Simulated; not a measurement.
Input file:

```yaml
crystal:
  periodic: [false, false, false]
  atoms:
    - {symbol: Zr, position_ang: [0.000000, 0.000000, 0.131067]}
    - {symbol: H, position_ang: [0.000000, 0.000000, -2.230933]}
    - {symbol: H, position_ang: [0.000000, 0.000000, 2.099867]}
basis:
  gaussian: {orbitals: def2-SVP}
magnetization: {spin_polarized: false, initial_magnetization: 4}
correlation: {method: fci, electrons: outside_noble_gas}
```

```sh
$ dft run in.yaml --threads 1 --pin off --events-out ev --progress --plain --max-ram 2393MiB
```

Output:

```
733 factors; integrals over basis functions are off by at most 2.2e-7 eV
mean field evaluation 1: about -1290.3564 eV, gradient 8.0e0 eV
mean field evaluation 2: about -1290.3647 eV, gradient 8.0e0 eV
mean field evaluation 4: about -1291.3682 eV, gradient 4.4e0 eV
mean field evaluation 8: about -1291.8736 eV, gradient 1.9e-1 eV
mean field evaluation 16: about -1292.2799 eV, gradient 1.2e0 eV
mean field evaluation 32: about -1291.8745 eV, gradient 2.1e-5 eV
mean field evaluation 64: about -1291.9663 eV, gradient 1.3e0 eV
mean field evaluation 96: about -1291.8749 eV, gradient 1.4e-2 eV
mean field evaluation 128: about -1291.6152 eV, gradient 4.3e-3 eV
mean field evaluation 160: about -1291.5363 eV, gradient 3.5e0 eV
mean field evaluation 192: about -1292.3891 eV, gradient 4.5e-1 eV
mean field evaluation 224: about -1292.2931 eV, gradient 3.7e-1 eV
mean field evaluation 256: about -1291.8745 eV, gradient 4.9e-6 eV
mean field -1292.39218830 eV, -47.4945369051 hartree, gradient 2.8e-6 eV, S^2 6.000000; 26 other end points of the search recorded, 0 dependent functions left out
mean field evaluation 288: about -1292.0445 eV, gradient 6.5e-1 eV
mean field evaluation 320: about -1292.3693 eV, gradient 1.1e-1 eV
mean field evaluation 352: about -1292.3728 eV, gradient 8.2e-3 eV
mean field evaluation 384: about -1292.4971 eV, gradient 7.0e-2 eV
determinant -1291.99984884 eV, -47.4801186959 hartree, with singles and doubles -1293.77427314 eV, -47.5453275862 hartree
determinant -1291.87452412 eV, -47.4755130973 hartree, with singles and doubles -1293.70963971 eV, -47.5429523514 hartree
determinant -1291.49947386 eV, -47.4617302547 hartree, with singles and doubles -1293.60312266 eV, -47.5390379219 hartree
determinant -1291.21298422 eV, -47.4512019543 hartree, with singles and doubles -1293.32399169 eV, -47.5287800483 hartree
determinant -1291.10587232 eV, -47.4472656647 hartree, with singles and doubles -1293.49761458 eV, -47.5351605717 hartree
determinant -1290.98525532 eV, -47.4428330719 hartree, with singles and doubles -1292.83218452 eV, -47.5107064680 hartree
determinant -1291.99984884 eV, -47.4801186959 hartree, with singles and doubles -1293.82055214 eV, -47.5470283080 hartree
determinant -1291.87452412 eV, -47.4755130973 hartree, with singles and doubles -1293.79001342 eV, -47.5459060308 hartree
determinant -1291.49947386 eV, -47.4617302547 hartree, with singles and doubles -1293.71264745 eV, -47.5430628840 hartree
determinant -1291.21298422 eV, -47.4512019543 hartree, with singles and doubles -1293.45419428 eV, -47.5335649052 hartree
determinant -1291.10587232 eV, -47.4472656647 hartree, with singles and doubles -1293.60634404 eV, -47.5391563057 hartree
4 core orbitals not correlated: weight in the atoms' cores, before any rotation towards them, 0.999 or more for the frozen orbitals, at most 0.000 for the correlated occupied ones
reference -1291.99984884 eV, -47.4801186959 hartree; 5, 1 occupied and 32, 36 virtual orbitals, 733 factors
state -1294.11401225 eV, -47.5578127682 hartree
Total energy: -1294.11401225 eV, -47.5578127682 hartree
```

Ran on 1 thread of Intel Xeon 6975P-C, shared host: 12 min wall, 0.99 GiB peak host memory.
